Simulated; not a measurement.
C2H9N3 can be A, `CNC(N)N`, or B, `NCNCN`.

Computed with an electronic-structure code on PBE0-D4/def2-TZVP structures; ΔE is electronic, products minus reactants. CBS: MP2 limit from def2 TZ/QZ plus the TZ coupled-cluster correction, frozen cores. DFT in def2-TZVPP. B3LYP here is the variant with VWN-RPA as its local correlation; programs differ in this. Each species was taken in one conformer, which may not be the lowest.

A:

Z-matrix (Å, degrees):
```
C
N 1 1.445
H 1 1.091 2 109.5
H 1 1.093 2 110.3 3 117.7
H 1 1.103 2 113.9 3 -121.1
C 2 1.450 1 114.6 3 174.0
H 2 1.013 1 110.5 3 52.1
N 6 1.449 2 112.8 1 66.9
N 6 1.441 2 105.8 1 -168.8
H 6 1.104 2 111.8 1 -52.1
H 8 1.015 6 109.5 2 43.1
H 8 1.012 6 111.5 2 -76.2
H 9 1.015 6 108.8 2 -57.8
H 9 1.012 6 109.1 2 -174.8
```

B:

Z-matrix (Å, degrees):
```
C
N 1 1.455
N 1 1.438 2 114.2
H 1 1.095 2 106.8 3 -120.2
H 1 1.102 2 112.9 3 123.2
C 2 1.455 1 113.7 3 174.1
H 2 1.016 1 109.4 3 -63.3
H 3 1.012 1 111.2 2 70.1
H 3 1.013 1 109.8 2 -48.7
N 6 1.438 2 114.2 1 -174.2
H 6 1.095 2 106.8 1 -54.0
H 6 1.102 2 112.9 1 62.6
H 10 1.012 6 111.2 2 -70.1
H 10 1.013 6 109.8 2 48.7
```

Problem. Which is lower in electronic energy at CCSD(T)/CBS, and by how much? (Best estimate.)

Solution. The calculation gave: A, by 5.5 kcal/mol.

Problem. Give E(B) − E(A) in kcal/mol with r2SCAN-D4, PBE0-D4, ωB97M-V, LDA (SPW92), B3LYP, B2PLYP, PBE-D4. (An estimate is asked.)

Solution. The program gave: r2SCAN-D4 5.8, PBE0-D4 5.3, ωB97M-V 5.7, LDA (SPW92) 6.6, B3LYP 4.3, B2PLYP 4.9, PBE-D4 5.2. None reverses the order clearly.

Problem. Does the order hold for the free energy at 298.15 K (harmonic terms from PBE0-D4)? (Estimate.)

Solution. The program gave: Yes: G(B) − G(A) = +5.4 kcal/mol, for one conformer each.

Largest T1 diagnostic: 0.010.

The D4 term adds +0.9 kcal/mol with B3LYP and +0.5 kcal/mol with PBE0; it sums over pairs of atoms, weighted by their polarisabilities, and B3LYP, whose exchange is more repulsive, gets the larger term. At CCSD(T), def2-SVP lies +1.1 kcal/mol from the extrapolated value and def2-TZVPP +0.1 kcal/mol.

Wall times of runs on species here (14 atoms): PBE-D4/def2-TZVPP single point (2 runs), 1.8 to 2.7 s each; r2SCAN-D4/def2-TZVPP single point (2 runs), 3.7 to 4.9 s each; CCSD(T)/def2-SVP single point (2 runs), 4.1 to 9.5 s each; wB97M-V/def2-TZVPP single point (2 runs), 8 to 12 s each; PBE0-D4/def2-TZVP relaxation (2 runs), 14 to 28 s each; CCSD(T)/def2-TZVPP single point (2 runs), 91 s to 4.9 min each. They ran on 4 threads of Arm Neoverse V1 or Intel Xeon 6975P-C (where recorded). Some hosts were shared, so the times are rough. The program was a development build.
